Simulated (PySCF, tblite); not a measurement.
# C₃H₈S: protonation, NMR shifts, part 2 of 2

tblite 0.8.0 and PySCF 2.14.0. Atoms count from 0.

## Step 12: Protonation: wB97X-D3(BJ)/def2-TZVP

This step combines the energies above: geometries from PBE0-D3(BJ)/def2-SVP, zero-point and thermal terms from PBE0-D3(BJ)/def2-SVP.

The job: settings as JSON, then the geometry in Å.

```
{"job": {"kind": "pa", "geom": {"xc": "PBE0", "basis": "def2-SVP", "d3": "d3bj", "grid": 1}, "hess": 1, "level": {"xc": "wB97X", "basis": "def2-TZVP", "d3": "d3bj"}}, "charge": 0, "multiplicity": 1}
C     -1.388092     0.370296     0.561187
C     -0.820213    -0.482626    -0.558106
S      0.711539    -1.364295    -0.147682
C      1.873611     0.012789    -0.054436
H     -2.338549     0.834462     0.252163
H     -1.574061    -0.235970     1.460031
H     -0.701323     1.183863     0.840455
H     -1.525313    -1.282741    -0.833550
H     -0.649379     0.112911    -1.470743
H      1.641699     0.702011     0.771093
H      1.908517     0.571807    -1.002476
H      2.865876    -0.422440     0.129329
```

Output (the driver's rows laid out field by field):

```text
protonation site by site, wB97X-D3(BJ)/def2-TZVP // PBE0-D3(BJ)/def2-SVP

row 1
  formula                 C3H9S
  charge                  1
  multiplicity            1
  smiles                  CC[SH+]C
  kept                    yes
  pieces                  1
  point_group             C1
  atom                    2
  element                 S
  electronic              879.23
  enthalpy                857.17
  free_energy             825.55
  share_gas               1.0
```

It took 6.5 min on 1 thread of Arm Neoverse V2, shared host; peak memory 0.64 GiB.

Energy given off on adding a proton (kJ/mol, gas phase, 298 K for the thermal columns):

```
site   product  electronic  enthalpy  free energy
  S2  CC[SH+]C       879.2     857.2        825.5
```

## Step 13: NMR shifts: GIAO PBE0/pcSseg-1

Settings changed since step 12:

```diff
@@ -1,2 +1,2 @@
-{"job": {"kind": "pa", "geom": {"xc": "PBE0", "basis": "def2-SVP", "d3": "d3bj", "grid": 1}, "hess": 1, "level": {"xc": "wB97X", "basis": "def2-TZVP", "d3": "d3bj"}}, "charge": 0, "multiplicity": 1}
+{"job": {"kind": "nmr", "xc": "PBE0", "basis": "pcSseg-1", "pop": false}, "charge": 0, "multiplicity": 1}
 C     -1.388092     0.370296     0.561187
```

Method: GIAO PBE0/pcSseg-1 NMR shielding, non-relativistic, gas phase.

The program printed:

```text
coarse grid: 9848 points
cycle   1  E = -516.9514854820  dE =  1.069e-01  |g| = 2.791e-01  |ddm| = 2.879e+00
cycle   2  E = -516.9541791211  dE = -2.694e-03  |g| = 2.780e-01  |ddm| = 5.611e-01
cycle   3  E = -516.9741217247  dE = -1.994e-02  |g| = 3.198e-02  |ddm| = 2.430e-01
cycle   4  E = -516.9743498246  dE = -2.281e-04  |g| = 1.478e-02  |ddm| = 5.786e-02
cycle   5  E = -516.9744033447  dE = -5.352e-05  |g| = 3.133e-03  |ddm| = 1.990e-02
cycle   6  E = -516.9744053000  dE = -1.955e-06  |g| = 9.756e-04  |ddm| = 3.369e-03
final grid: 88352 points
cycle   7  E = -517.0012226016  dE = -1.562e-05  |g| = 8.087e-03  |ddm| = 1.897e-02
cycle   8  E = -517.0012125896  dE =  1.001e-05  |g| = 1.025e-02  |ddm| = 1.425e-02
cycle   9  E = -517.0012387450  dE = -2.616e-05  |g| = 3.896e-04  |ddm| = 8.518e-03
cycle  10  E = -517.0012387836  dE = -3.861e-08  |g| = 1.171e-04  |ddm| = 5.255e-04
cycle  11  E = -517.0012387865  dE = -2.919e-09  |g| = 3.751e-05  |ddm| = 1.088e-04
cycle  12  E = -517.0012387868  dE = -3.479e-10  |g| = 9.570e-06  |ddm| = 4.584e-05
converged SCF energy = -517.0012387868

GIAO shielding tensors (ppm)
atom      isotropic    diamagn.    paramagn.     s11        s22        s33       span
  0 C      169.087     247.757     -78.670    146.914    174.533    185.813     38.899
  1 C      151.738     248.800     -97.062    139.123    146.331    169.760     30.637
  2 S      540.826    1056.038    -515.213    443.059    457.289    722.129    279.070
  3 C      166.595     249.891     -83.296    148.269    164.546    186.971     38.702
  4 H       30.048      28.651       1.397     25.240     27.201     37.704     12.464
  5 H       30.350      29.314       1.036     26.401     28.231     36.418     10.017
  6 H       29.917      30.644      -0.727     25.045     29.982     34.724      9.679
  7 H       29.051      29.811      -0.760     23.065     27.846     36.241     13.176
  8 H       29.045      30.804      -1.759     23.296     28.631     35.209     11.913
  9 H       28.994      30.395      -1.401     23.500     27.834     35.647     12.147
 10 H       29.623      29.796      -0.173     24.847     26.966     37.056     12.208
 11 H       29.468      28.457       1.011     24.634     26.386     37.384     12.750
```

It took 7.2 s on 1 thread of Arm Neoverse V2, shared host; peak memory 0.55 GiB.

Shifts follow as δ = σ(reference) − σ, with reference shieldings (ppm) from runs at the same level and on the same kind of geometry: 1H TMS 31.27, 13C TMS 184.4, 33S CS2 496. The references are single molecules in the gas phase. Atoms listed in one row are averaged.

```csv
atoms,environment,σ (ppm),δ (ppm),δ scaled to CDCl3
C1,sp3 CH2 bonded to S,151.7,32.7,27.6
C3,methyl carbon bonded to S,166.6,17.8,13.2
C0,methyl carbon,169.1,15.3,14.4
"H7, H8",hydrogen on an sp3 CH2 bonded to S,29.05,2.22,2.32
"H9, H10, H11",hydrogen on a methyl carbon bonded to S,29.36,1.91,2.02
"H4, H5, H6",hydrogen on a methyl carbon,30.11,1.16,1.32
S2,sulfide sulfur,541,-45,–
```

The scaled column applies a straight-line fit of computed shieldings to shifts measured in CDCl3, with any fitted terms for Cl, Br or S neighbours (root-mean-square error 0.21 ppm for H, 2.0 ppm for C).

## Step 14: NMR shifts (C3H9S+): GIAO PBE0/pcSseg-1

The job: settings as JSON, then the geometry in Å.

```
{"job": {"kind": "nmr", "xc": "PBE0", "basis": "pcSseg-1", "pop": false}, "charge": 1, "multiplicity": 1}
C     -1.379214     0.370642     0.568954
C     -0.844785    -0.445240    -0.588591
S      0.710176    -1.293050    -0.125416
C      1.946394     0.017319    -0.070097
H     -2.349628     0.791051     0.266488
H     -1.548308    -0.243521     1.465247
H     -0.727171     1.217796     0.825776
H     -1.515197    -1.277658    -0.854554
H     -0.641804     0.152187    -1.489554
H      1.750535     0.600738     0.839400
H      1.893120     0.646392    -0.967780
H      2.927069    -0.470370     0.019855
H      1.027123    -1.843899    -1.325201
```

Level: GIAO PBE0/pcSseg-1 NMR shielding, non-relativistic, gas phase.

The program printed:

```text
coarse grid: 10464 points
cycle   1  E = -517.2687541704  dE =  4.484e-01  |g| = 3.337e-01  |ddm| = 2.930e+00
cycle   2  E = -517.2692870630  dE = -5.329e-04  |g| = 3.435e-01  |ddm| = 7.193e-01
cycle   3  E = -517.2993367524  dE = -3.005e-02  |g| = 3.341e-02  |ddm| = 3.545e-01
cycle   4  E = -517.2995676601  dE = -2.309e-04  |g| = 1.379e-02  |ddm| = 3.519e-02
cycle   5  E = -517.2996141018  dE = -4.644e-05  |g| = 3.142e-03  |ddm| = 1.313e-02
cycle   6  E = -517.2996165368  dE = -2.435e-06  |g| = 7.670e-04  |ddm| = 3.060e-03
final grid: 93720 points
cycle   7  E = -517.3260892175  dE = -1.794e-05  |g| = 7.860e-03  |ddm| = 2.036e-02
cycle   8  E = -517.3260822882  dE =  6.929e-06  |g| = 9.473e-03  |ddm| = 1.258e-02
cycle   9  E = -517.3261043578  dE = -2.207e-05  |g| = 3.987e-04  |ddm| = 7.232e-03
cycle  10  E = -517.3261044025  dE = -4.468e-08  |g| = 9.878e-05  |ddm| = 5.015e-04
cycle  11  E = -517.3261044045  dE = -2.032e-09  |g| = 3.957e-05  |ddm| = 9.745e-05
cycle  12  E = -517.3261044049  dE = -3.890e-10  |g| = 8.081e-06  |ddm| = 3.879e-05
converged SCF energy = -517.3261044049

GIAO shielding tensors (ppm)
atom      isotropic    diamagn.    paramagn.     s11        s22        s33       span
  0 C      174.644     248.467     -73.823    162.755    174.417    186.759     24.004
  1 C      143.820     255.017    -111.197    120.438    138.615    172.408     51.971
  2 S      479.239    1056.780    -577.540    383.918    475.672    578.129    194.211
  3 C      165.407     253.613     -88.206    145.799    161.337    189.085     43.286
  4 H       28.917      27.320       1.597     24.060     25.544     37.146     13.086
  5 H       29.675      28.720       0.956     25.070     27.376     36.580     11.510
  6 H       29.717      30.308      -0.591     24.622     29.034     35.496     10.875
  7 H       27.780      29.443      -1.664     22.349     26.295     34.696     12.348
  8 H       27.962      31.406      -3.444     22.634     27.249     34.002     11.368
  9 H       28.176      29.546      -1.369     23.158     26.506     34.865     11.707
 10 H       28.536      29.479      -0.943     23.585     26.123     35.901     12.316
 11 H       28.157      26.578       1.578     22.953     24.977     36.541     13.588
 12 H       25.844      28.015      -2.171     19.588     22.671     35.271     15.683
```

Run time: 8.2 s. Hardware: 1 thread of Arm Neoverse V2, shared host; peak memory 0.58 GiB.

Shifts follow as δ = σ(reference) − σ, with reference shieldings (ppm) from runs at the same level and on the same kind of geometry: 1H TMS 31.27, 13C TMS 184.4, 33S CS2 496. The references are single molecules in the gas phase. Atoms listed in one row are averaged.

```csv
atoms,environment,σ (ppm),δ (ppm)
C1,"carbon bonded to C, S, 2 H",143.8,40.6
C3,"carbon bonded to S, 3 H",165.4,19.0
C0,"carbon bonded to C, 3 H",174.6,9.8
H12,hydrogen on a sulfur bonded to 2 C,25.84,5.42
"H7, H8","hydrogen on a carbon bonded to C, S",27.87,3.40
"H9, H10, H11",hydrogen on a carbon bonded to S,28.29,2.98
"H4, H5, H6",hydrogen on a carbon bonded to C,29.44,1.83
S2,"sulfur bonded to 2 C, H",479,16
```

## Step 15: Spectra of the species

The job: settings as JSON, then the geometry in Å.

```
{"job": {"kind": "pa", "geom": {"xc": "PBE0", "basis": "def2-SVP", "d3": "d3bj", "grid": 1}, "hess": 1, "level": {"xc": "wB97X", "basis": "def2-TZVP", "d3": "d3bj"}, "spectra": true}, "charge": 0, "multiplicity": 1}
C     -1.388092     0.370296     0.561187
C     -0.820213    -0.482626    -0.558106
S      0.711539    -1.364295    -0.147682
C      1.873611     0.012789    -0.054436
H     -2.338549     0.834462     0.252163
H     -1.574061    -0.235970     1.460031
H     -0.701323     1.183863     0.840455
H     -1.525313    -1.282741    -0.833550
H     -0.649379     0.112911    -1.470743
H      1.641699     0.702011     0.771093
H      1.908517     0.571807    -1.002476
H      2.865876    -0.422440     0.129329
```

The program printed:

```text
nmr CCSC +0: GIAO PBE0/pcSseg-1 NMR shielding, non-relativistic, gas phase
nmr CC[SH+]C +1: GIAO PBE0/pcSseg-1 NMR shielding, non-relativistic, gas phase
```

Wall time 15 s (1 thread of Arm Neoverse V2, shared host); peak memory 0.58 GiB.

This step only lists the spectra that were run on the species above.

## Step 16: Summary of results

This closing draws on all 2 parts.

| quantity | value |
| --- | --- |
| strongest single infrared mode (GFN2-xTB) | 3024 cm⁻¹, 36 km/mol |
| zero-point energy (GFN2-xTB) | 64.3 kcal/mol |
| point group | C1 |
| rotational constants (main isotopes) | 9.72, 3.89, 3.18 GHz |
| proton affinity (−ΔH), S2 (wB97X-D3(BJ)/def2-TZVP) | 857.2 kJ/mol |
| 13C shifts against TMS (PBE0/pcSseg-1) | 32.7, 17.8, 15.3 ppm |
| 1H shifts against TMS (PBE0/pcSseg-1, means over atoms taken as alike) | 2.22, 1.91, 1.16 ppm |
| 33S shifts against CS2 (PBE0/pcSseg-1) | -45 ppm |

**Reading.** No mode is imaginary among the 30: a minimum at this level. GFN2-xTB is a fitted tight-binding method: band positions and strengths are rough. Its intensities can rank the bands wrongly. Over 3 steps the energy fell by 0.041 eV; of the close pairs, C3–H10 changed most, 1.087 to 1.101 Å (PBE0/def2-SVP). The proton affinity (−ΔH) at S2 is 857.2 kJ/mol at wB97X-D3(BJ)/def2-TZVP; zero-point and thermal terms move it by -22.0 kJ/mol from the electronic value. At PBE0/pcSseg-1: The widest tensor belongs to S2: span 279 ppm, with a paramagnetic part of -515 ppm.
